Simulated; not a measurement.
# Pa, body-centred tetragonal: geometry optimisation

Theory: DFT, r2SCAN, plane waves (500 eV) with PAW, scalar-relativistic. (PAW data from PBE, frozen cores regenerated.)

k-point mesh 12×12×11, Fermi-Dirac smearing 0.1 eV, no spin polarisation. The volume is held at 103.0 % of the element's usual volume; shape and atoms relax.

Starting structure:

```cif
data_structure
_symmetry_space_group_name_H-M 'P 1'
_symmetry_Int_Tables_number 1
_cell_length_a 3.2448
_cell_length_b 3.2448
_cell_length_c 3.2448
_cell_angle_alpha 104.708
_cell_angle_beta 104.708
_cell_angle_gamma 119.487
_cell_volume 25.69
loop_
_atom_site_label
_atom_site_type_symbol
_atom_site_fract_x
_atom_site_fract_y
_atom_site_fract_z
_atom_site_occupancy
Pa1 Pa 0.00000 0.00000 0.00000 1
```

**Question.** What cell and pressure does it end with?

**Answer.** C2/m (spin ignored) with a = 3.992 Å, c = 3.223 Å (c/a = 0.807), at -4.5 GPa.

**Question.** How much energy does the relaxation gain?

**Answer.** 3.6 meV per atom.

Path of the relaxation (the plane waves are chosen anew near the end, which can shift the energy a little):

```tsv
step	E − E(final) (meV/atom)	V (Å³/atom)	P (GPa)	max force (eV/Å)
0	3.63	25.688	-4.43	0.000
1	0.91	25.688	-4.46	0.000
2	0.00	25.688	-4.46	0.000
3	0.00	25.688	-4.46	0.000
4	0.00	25.688	-4.46	0.000
```

The k-point mesh keeps fewer symmetry operations than the starting structure has, so the cell can leave it.

Run time: the r2SCAN relaxation behind this needed 17 s on 4 threads (processor not recorded). The program was a development build.
